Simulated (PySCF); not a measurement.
Gas-phase reaction: 2 C2H2 (acetylene) + 4 O ⇌ CH3COOH + 2 CO

Method: PySCF energies plus ideal-gas RRHO corrections (1 bar). Table values come from the NASA 1993 polynomials. † marks an energy on the PBE0/def2-TZVP geometry and frequencies. MP2 freezes the core. Open shells (unrestricted): O (multiplicity 3); the rest are closed-shell singlets. Spin-orbit splitting is ignored; it lowers the true energy and changes the entropy of O. MP2 isn't extrapolated to the basis-set limit.

MP2/def2-TZVPP† gives ΔH°(298 K) = -2164.8 kJ.

**Question.** What does LDA/def2-TZVP† give, and where does the table lie?

**Answer.** LDA/def2-TZVP†: -2551.3 kJ. Table: -2106.4 kJ.
